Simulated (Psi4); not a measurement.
**U-wB97M-V/6-311+G(d,p) run of SiNH4S (SMILES N[SiH2][S])**

What is the vertical ionisation energy of SiNH4S at U-wB97M-V/6-311+G**? 

The calculation is run with Psi4 1.11.

2 further runs of the same task are left out: 1 that didn't finish, 1 set aside as unsound or not needed.

## Step 1: The system as given

SiNH4S has 7 atoms, charge 0, and is taken as a doublet. SMILES: `N[SiH2][S]`. Geometry: relaxed at PBE0-D4/def2-TZVP. This is one conformer, not always the lowest.

Bond lengths: N1–Si2 1.724 Å, Si2–S3 2.123 Å, N1–H4 1.009 Å, N1–H5 1.009 Å, Si2–H6 1.483 Å, Si2–H7 1.483 Å. Angles: N1–Si2–S3 104.9°, N1–Si2–H6 108.6°, N1–Si2–H7 108.6°, S3–Si2–H6 112.0°, S3–Si2–H7 112.0°, Si2–N1–H4 119.1°, Si2–N1–H5 119.1°, H6–Si2–H7 110.4°, H4–N1–H5 110.8°.

## Step 2: A single-point energy at U-wB97M-V/6-311+G(d,p)

Contents of calc.inp:

```
memory 1600 mb

molecule {
  0 2
  N     -0.745300     0.024700    -0.769600
  Si     0.651700    -0.008000     0.239500
  S     -0.104200    -0.184300     2.215000
  H     -1.342400     0.837600    -0.753400
  H     -1.289700    -0.817300    -0.880200
  H      1.406500     1.253500     0.044800
  H      1.484600    -1.174200    -0.141800
  symmetry c1
}

set {
  reference            uks
  puream               true
  e_convergence        1e-09
  d_convergence        1e-08
  scf_type             pk
  dft_radial_points    99
  dft_spherical_points 590
  maxiter              200
}

energy_value, wavefunction = energy('wb97m-v/6-311+G**', return_wfn=True)
```

Command:

```
$ psi4 calc.inp calc.out -n 1
```

calc.out:

```text
[...]
  Running in c1 symmetry.
[...]
  Nuclear repulsion =  143.544420489050566
[...]
  Multiplicity = 2
[...]
  Nalpha       = 21
  Nbeta        = 20
[...]
    Number of basis functions: 106
[...]
   @UKS iter   1:  -744.59172078159156   -4.13212e-01   7.16509e-03 DIIS/ADIIS
[...]
   @UKS iter  18:  -744.80711159455086    1.02773e-10   7.62362e-09 DIIS
[...]
   @S^2 Observed:                7.521452707E-01
[...]
    Orbital Energies [Eh]
    ---------------------
    Alpha Occupied:
       1A    -89.195561     2A    -66.435457     3A    -14.482806
       4A     -8.127014     5A     -6.046020     6A     -6.032886
       7A     -6.027632     8A     -5.472673     9A     -3.787707
      10A     -3.786251    11A     -3.786177    12A     -0.978749
      13A     -0.838434    14A     -0.649519    15A     -0.603148
      16A     -0.508815    17A     -0.471765    18A     -0.458720
      19A     -0.392642    20A     -0.384477    21A     -0.343359
    Alpha Virtual:
      22A      0.026775    23A      0.043019    24A      0.044156
      25A      0.051428    26A      0.081128    27A      0.093342
[...]
  @UKS Final Energy:  -744.80711159455086
   => Energetics <=
    Nuclear Repulsion Energy =            143.5444204890505659
    One-Electron Energy =               -1313.6048298899074780
    Two-Electron Energy =                 466.6934800861089911
    DFT Exchange-Correlation Energy =     -41.6080019884408543
    Empirical Dispersion Energy =           0.0000000000000000
    VV10 Nonlocal Energy =                  0.1678197086379674
    Total Energy =                       -744.8071115945508609
[...]
 Multipole Moments:
 ------------------------------------------------------------------------------------
     Multipole            Electronic (a.u.)      Nuclear  (a.u.)        Total (a.u.)
 ------------------------------------------------------------------------------------
 L = 1.  Multiply by 2.5417464519 to convert [e a0] to [Debye]
 Dipole X            :         -0.1911698            0.0264495           -0.1647203
 Dipole Y            :         -0.3401518            0.3642010            0.0240492
 Dipole Z            :          4.3420385           -4.7196754           -0.3776370
 Magnitude           :                                                    0.4126994
[...]
```

It took 3 min on 1 thread of Intel Xeon Platinum 8488C (Sapphire Rapids), shared host; peak memory 0.78 GiB.

## Step 3: The singlet cation

Contents of run.py:

```python
import psi4

psi4.set_memory(1600000000)
psi4.set_num_threads(1)
psi4.set_output_file('psi4.out', False)

m = psi4.geometry("""
1 1
N     -0.745300     0.024700    -0.769600
Si     0.651700    -0.008000     0.239500
S     -0.104200    -0.184300     2.215000
H     -1.342400     0.837600    -0.753400
H     -1.289700    -0.817300    -0.880200
H      1.406500     1.253500     0.044800
H      1.484600    -1.174200    -0.141800
symmetry c1
no_reorient
no_com
""")

psi4.set_options({
    'puream': True,
    'e_convergence': 1e-09,
    'd_convergence': 1e-08,
    'scf_type': 'pk',
    'dft_radial_points': 99,
    'dft_spherical_points': 590,
})

result, w = psi4.energy('wb97m-v/6-311+G**', return_wfn=True)
print(f'wb97m-v/6-311+G** energy: {result:.10f} Eh')
```

Command:

```
$ python run.py
```

psi4.out:

```text
[...]
  Running in c1 symmetry.
[...]
  Nuclear repulsion =  143.544420489050538
[...]
  Multiplicity = 1
[...]
  Nalpha       = 20
  Nbeta        = 20
[...]
    Number of basis functions: 106
[...]
   @RKS iter   1:  -744.19251342647249   -1.40089e-02   6.99697e-03 ADIIS/DIIS
[...]
   @RKS iter  15:  -744.40455177959984    4.21778e-11   7.02379e-09 DIIS
[...]
    Orbital Energies [Eh]
    ---------------------
    Doubly Occupied:
       1A    -89.526580     2A    -66.658176     3A    -14.667978
       4A     -8.453347     5A     -6.373264     6A     -6.356250
       7A     -6.350759     8A     -5.696737     9A     -4.012755
      10A     -4.010218    11A     -4.008934    12A     -1.165423
      13A     -1.104520    14A     -0.865756    15A     -0.783391
      16A     -0.713566    17A     -0.703634    18A     -0.676369
      19A     -0.635513    20A     -0.549923
[...]
  @RKS Final Energy:  -744.40455177959984
   => Energetics <=
    Nuclear Repulsion Energy =            143.5444204890505375
    One-Electron Energy =               -1303.3625413647405367
    Two-Electron Energy =                 456.6991592014235266
    DFT Exchange-Correlation Energy =     -41.4508455893259367
    Empirical Dispersion Energy =           0.0000000000000000
    VV10 Nonlocal Energy =                  0.1652554839926394
    Total Energy =                       -744.4045517795998421
[...]
 Multipole Moments:
 ------------------------------------------------------------------------------------
     Multipole            Electronic (a.u.)      Nuclear  (a.u.)        Total (a.u.)
 ------------------------------------------------------------------------------------
 L = 1.  Multiply by 2.5417464519 to convert [e a0] to [Debye]
 Dipole X            :         -4.4390179            4.7214807            0.2824628
 Dipole Y            :          5.0987562           -5.2691234           -0.1703671
 Dipole Z            :        -57.7815093           59.8574530            2.0759437
 Magnitude           :                                                    2.1019877
[...]
```

The script printed:

```text
wb97m-v/6-311+G** energy: -744.4045517796 Eh
```

Wall time 2.2 min (1 thread of Intel Xeon Platinum 8488C (Sapphire Rapids), shared host); peak memory 0.78 GiB.

## Step 4: Results

At U-wB97M-V/6-311+G**:

| quantity | value |
| --- | --- |
| doublet SiNH4S: total energy | -744.80711 Eh |
| doublet SiNH4S: dipole moment | 1.05 D |
| doublet SiNH4S: HOMO energy (highest over α and β) | -9.07 eV |
| doublet SiNH4S: LUMO energy (lowest over α and β) | -2.62 eV |
| doublet SiNH4S: ⟨S²⟩ | 0.752 |
| singlet cation: total energy | -744.40455 Eh |
| singlet cation: HOMO energy | -14.96 eV |
| singlet cation: LUMO energy | -11.09 eV |
| singlet cation: HOMO–LUMO gap | 3.88 eV |
| vertical ionisation energy (to the singlet cation) | 10.954 eV |

What this shows: Removing an electron at fixed nuclei costs 10.95 eV (253 kcal/mol). Only the singlet of the ionised species was computed; a triplet could lie lower.
